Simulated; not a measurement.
**C2H4NO+: geometry optimisation**

Aim: relax C2H4NO+ at this level.

Method: RKS PBE0-D4/def2-SVP; program: unnamed code.

## (1) Starting geometry

SMILES `C1=[NH+]CO1`, 8 atoms, charge 1, spin multiplicity 1.

Atoms are counted from 1 here; the program's logs count them from 0.

Bond lengths: C1–N2 1.316 Å, C1–O4 1.318 Å, C1–H5 1.104 Å, N2–C3 1.469 Å, N2–H6 1.029 Å, C3–O4 1.477 Å, C3–H7 1.108 Å, C3–H8 1.108 Å. Angles: N2–C1–O4 99.4°, N2–C1–H5 134.5°, O4–C1–H5 126.1°, C1–N2–C3 87.5°, C1–N2–H6 136.0°, C3–N2–H6 136.5°, N2–C3–O4 86.0°, N2–C3–H7 115.5°, N2–C3–H8 115.5°, O4–C3–H7 111.2°, O4–C3–H8 111.2°, H7–C3–H8 114.1°, C1–O4–C3 87.1°.

As a file:

```xyz
8
charge 1, multiplicity 1
C    -0.67453    0.59892   -0.57960
N     0.01166    0.58184    0.54281
C     0.49711   -0.74849    0.15118
O    -0.32759   -0.57733   -1.06199
H    -1.35625    1.32263   -1.05960
H     0.14491    1.22078    1.33769
H     0.13009   -1.59100    0.77048
H     1.57461   -0.80735   -0.10095
```

## (2) Relaxation

input.yaml reads:

```yaml
crystal:
  periodic: [false, false, false]
  atoms:
    - { symbol: C, position_ang: [-0.674535, 0.598918, -0.579604] }
    - { symbol: "N", position_ang: [0.011659, 0.581845, 0.542814] }
    - { symbol: C, position_ang: [0.497108, -0.748493, 0.151183] }
    - { symbol: O, position_ang: [-0.327591, -0.577328, -1.061991] }
    - { symbol: H, position_ang: [-1.35625, 1.322626, -1.059604] }
    - { symbol: H, position_ang: [0.144912, 1.220784, 1.337686] }
    - { symbol: H, position_ang: [0.130085, -1.591, 0.770476] }
    - { symbol: H, position_ang: [1.574612, -0.807351, -0.100949] }
total_charge: 1
basis:
  gaussian: { orbitals: def2-SVP }
hamiltonian:
  xc: pbe0
  dispersion: d4
output:
  forces: true
relax:
  f_tol: 0.003
  max_steps: 120
```

Started as:

```sh
> dft run input.yaml --threads 1 --pin off --max-ram 2560MiB --backend cpu --events-out ev --progress --plain --runs-dir out
```

The program printed:

```text
Warning: RAYON_NUM_THREADS=1 ignored (pool sized by the plan → 1); use --threads N
The last accepted step is kept in <dir> (removed where the run ends without a failure and the disk answers)
Engine: dft, x86_64-unknown-linux-gnu
Functional definition: PBE0
  parameter a = 0.25
  parameter kappa = 0.804
  parameter beta = 0.06672455060314922
  exchange = (1 - a)*pbe_x(kappa = kappa, mu = beta*pi^2/3) + a*exact_x
  correlation = pbe_c(beta = beta)
856 factors; integrals over basis functions are off by at most 3.2e-4 eV
mean field evaluation 1: about -5649.5787 eV, gradient 6.0e1 eV
mean field evaluation 2: about -5645.6616 eV, gradient 7.7e1 eV
mean field evaluation 4: about -5656.7909 eV, gradient 4.4e0 eV
mean field evaluation 8: about -5656.8245 eV, gradient 2.2e-1 eV
mean field -5656.82463468 eV, -207.8844709909 hartree, gradient 3.2e-5 eV, S^2 0.000000; 0 other end points of the search recorded, 0 dependent functions left out
the calculation of the forces begins
reference -5656.82465244 eV, -207.8844716437 hartree; 15, 15 occupied and 61, 61 virtual orbitals, 856 factors
relax step   1: F+E_penalty+E_count = -5656.89995024 eV  Δ(F+E_penalty+E_count) = +0.000e0 eV  max|allowed force component| = 8.985e-1 eV/Å  Δτ_max = 0.0000 Å  (25 SCF iters, accepted)
these checks for a lower state are left out or cut short: starts, cluster_reference, orbital_swaps, neighbouring_geometries, increment
856 factors; integrals over basis functions are off by at most 3.1e-4 eV
mean field evaluation 16: about -5656.8458 eV, gradient 1.4e0 eV
mean field -5656.84925188 eV, -207.8853756566 hartree, gradient 2.2e-5 eV, S^2 0.000000; 0 other end points of the search recorded, 0 dependent functions left out
the calculation of the forces begins
reference -5656.84926958 eV, -207.8853763068 hartree; 15, 15 occupied and 61, 61 virtual orbitals, 856 factors
relax step   2: F+E_penalty+E_count = -5656.92451463 eV  Δ(F+E_penalty+E_count) = -2.456e-2 eV  max|allowed force component| = 3.327e-1 eV/Å  Δτ_max = 0.0128 Å  (26 SCF iters, accepted)
these checks for a lower state are left out or cut short: starts, cluster_reference, orbital_swaps, neighbouring_geometries, increment
856 factors; integrals over basis functions are off by at most 3.1e-4 eV
mean field -5656.85286056 eV, -207.8855082729 hartree, gradient 2.0e-5 eV, S^2 0.000000; 0 other end points of the search recorded, 0 dependent functions left out
the calculation of the forces begins
reference -5656.85287823 eV, -207.8855089222 hartree; 15, 15 occupied and 61, 61 virtual orbitals, 856 factors
relax step   3: F+E_penalty+E_count = -5656.92801818 eV  Δ(F+E_penalty+E_count) = -3.504e-3 eV  max|allowed force component| = 6.831e-2 eV/Å  Δτ_max = 0.0068 Å  (25 SCF iters, accepted)
these checks for a lower state are left out or cut short: starts, cluster_reference, orbital_swaps, neighbouring_geometries, increment
856 factors; integrals over basis functions are off by at most 3.1e-4 eV
mean field -5656.85298617 eV, -207.8855128890 hartree, gradient 5.7e-5 eV, S^2 0.000000; 0 other end points of the search recorded, 0 dependent functions left out
the calculation of the forces begins
reference -5656.85300384 eV, -207.8855135384 hartree; 15, 15 occupied and 61, 61 virtual orbitals, 856 factors
relax step   4: F+E_penalty+E_count = -5656.92812748 eV  Δ(F+E_penalty+E_count) = -1.093e-4 eV  max|allowed force component| = 2.428e-2 eV/Å  Δτ_max = 0.0011 Å  (20 SCF iters, accepted)
these checks for a lower state are left out or cut short: starts, cluster_reference, orbital_swaps, neighbouring_geometries, increment
856 factors; integrals over basis functions are off by at most 3.1e-4 eV
mean field evaluation 32: about -5656.8530 eV, gradient 1.8e-5 eV
mean field -5656.85300741 eV, -207.8855136697 hartree, gradient 2.2e-5 eV, S^2 0.000000; 0 other end points of the search recorded, 0 dependent functions left out
the calculation of the forces begins
reference -5656.85302508 eV, -207.8855143191 hartree; 15, 15 occupied and 61, 61 virtual orbitals, 856 factors
relax step   5: F+E_penalty+E_count = -5656.92814606 eV  Δ(F+E_penalty+E_count) = -1.858e-5 eV  max|allowed force component| = 3.493e-3 eV/Å  Δτ_max = 0.0010 Å  (20 SCF iters, accepted)
these checks for a lower state are left out or cut short: starts, cluster_reference, orbital_swaps, neighbouring_geometries, increment
856 factors; integrals over basis functions are off by at most 3.1e-4 eV
mean field -5656.85300803 eV, -207.8855136922 hartree, gradient 9.2e-6 eV, S^2 0.000000; 0 other end points of the search recorded, 0 dependent functions left out
the calculation of the forces begins
reference -5656.85302570 eV, -207.8855143417 hartree; 15, 15 occupied and 61, 61 virtual orbitals, 856 factors
relax step   6: F+E_penalty+E_count = -5656.92814656 eV  Δ(F+E_penalty+E_count) = -4.962e-7 eV  max|allowed force component| = 1.434e-3 eV/Å  Δτ_max = 0.0002 Å  (18 SCF iters, accepted)
856 factors; integrals over basis functions are off by at most 3.1e-4 eV
mean field -5656.85300803 eV, -207.8855136922 hartree, gradient 9.2e-6 eV, S^2 0.000000; 1 other end points of the search recorded, 0 dependent functions left out
the calculation of the forces begins
reference -5656.85302570 eV, -207.8855143417 hartree; 15, 15 occupied and 61, 61 virtual orbitals, 856 factors
Total energy: -5656.92816423 eV, -207.8882756319 hartree
Atom 0 at    -0.667405     0.592285    -0.573822 Å, force     0.001206    -0.000136    -0.000720 eV/Å
Atom 1 at     0.011142     0.577675     0.537782 Å, force    -0.001434     0.001294     0.000618 eV/Å
Atom 2 at     0.491984    -0.744265     0.146467 Å, force     0.001329    -0.000852    -0.000897 eV/Å
Atom 3 at    -0.322919    -0.569155    -1.047205 Å, force    -0.000682    -0.000401     0.000750 eV/Å
Atom 4 at    -1.344541     1.311240    -1.049975 Å, force    -0.000106     0.000086     0.000238 eV/Å
Atom 5 at     0.141100     1.213183     1.324650 Å, force     0.000061    -0.000228     0.000142 eV/Å
Atom 6 at     0.129164    -1.578875     0.763021 Å, force    -0.000255     0.000223    -0.000110 eV/Å
Atom 7 at     1.561476    -0.802087    -0.100907 Å, force    -0.000119     0.000015    -0.000021 eV/Å
Dipole moment:     0.066210     0.384966     0.456021 e Å
```

Wall time 41 s (1 thread of AMD EPYC (Zen 3), shared host); peak memory 0.15 GiB.

The steps of the relaxation:

| step | energy from step 1 (eV) | largest force component (eV/Å) |
| --- | --- | --- |
| 1 | 0.0000 | 0.8985 |
| 2 | -0.0246 | 0.3327 |
| 3 | -0.0281 | 0.0683 |
| 4 | -0.0282 | 0.0243 |
| 5 | -0.0282 | 0.0035 |
| 6 | -0.0282 | 0.0014 |

Close pairs (by a distance rule), those that changed most:

| bond | before (Å) | after (Å) | change (Å) |
| --- | --- | --- | --- |
| C3–O4 | 1.477 | 1.456 | -0.021 |
| C1–O4 | 1.318 | 1.301 | -0.017 |
| C1–N2 | 1.316 | 1.302 | -0.013 |
| N2–C3 | 1.469 | 1.460 | -0.009 |
| C3–H8 | 1.108 | 1.099 | -0.009 |
| C3–H7 | 1.108 | 1.099 | -0.009 |
| N2–H6 | 1.029 | 1.020 | -0.009 |
| C1–H5 | 1.104 | 1.096 | -0.008 |

## (3) What came out

```
             quantity      value
        energy gained  0.0282 eV
root mean square move    0.014 Å
```

What this shows: Bond lengths: C1–N2 1.302 Å, C1–O4 1.301 Å, C1–H5 1.096 Å, N2–C3 1.460 Å, N2–H6 1.020 Å, C3–O4 1.456 Å, C3–H7 1.099 Å, C3–H8 1.099 Å. Angles: N2–C1–O4 99.4°, N2–C1–H5 134.4°, O4–C1–H5 126.2°, C1–N2–C3 87.3°, C1–N2–H6 135.9°, C3–N2–H6 136.8°, N2–C3–O4 85.8°, N2–C3–H7 115.4°, N2–C3–H8 115.4°, O4–C3–H7 111.5°, O4–C3–H8 111.5°, H7–C3–H8 114.0°, C1–O4–C3 87.5°. No frequencies were computed here.
